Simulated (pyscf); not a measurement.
silanol (HO–SiH₃) + water (H₂O) → HO–SiH₂–OH + hydrogen (H₂), a four-centre exchange (singlet surface; H–Si, H–O broken, O–Si, H–H formed). Structures and frequencies: ωB97X-D3(BJ)/def2-SVP in PySCF. Energies in eV from the separated reactants.

Small-basis levels: PySCF, no dispersion term, spherical d functions. AM1 to PM7: differences of heats of formation from MOPAC, which are fitted to 298 K values and so differ in kind from electronic energies by zero-point and thermal terms. Cost: rough CPU time at the saddle relative to B3LYP/6-31G*, from one job on a shared machine.

```csv
level,barrier,reaction energy,cost
HF/STO-3G,2.98,-0.45,0.04
MP2/6-31G*,___,-1.23,0.09
BP86/6-31G*,1.09,-1.09,1
B3LYP/3-21G,0.75,-1.44,0.7
B3LYP/LANL2DZ,1.69,-0.69,0.7
B3LYP/6-31G*,1.36,-1.09,1
PM7,___,-2.34,–
ωB97M-D3(BJ)/def2-TZVP,___,-1.00,–
```

Question: Some entries are withheld; supply them.

Answer: 
- MP2/6-31G*, barrier: 1.61
- PM7, barrier: 1.58
- ωB97M-D3(BJ)/def2-TZVP, barrier: 1.32

Against the last row the barrier runs from -0.57 (B3LYP/3-21G) to +1.66 eV (HF/STO-3G). ωB97M-D3(BJ)/def2-TZVP has limits of its own. The same reactants have a lower saddle, for an identity exchange in which water's oxygen replaces silanol's on silicon and H₂O + HO–SiH₃ form again (barrier +1.07 eV at ωB97M-D3(BJ)/def2-TZVP, against +1.32 eV here). This is the saddle that the search found; another between the same sides may lie lower.
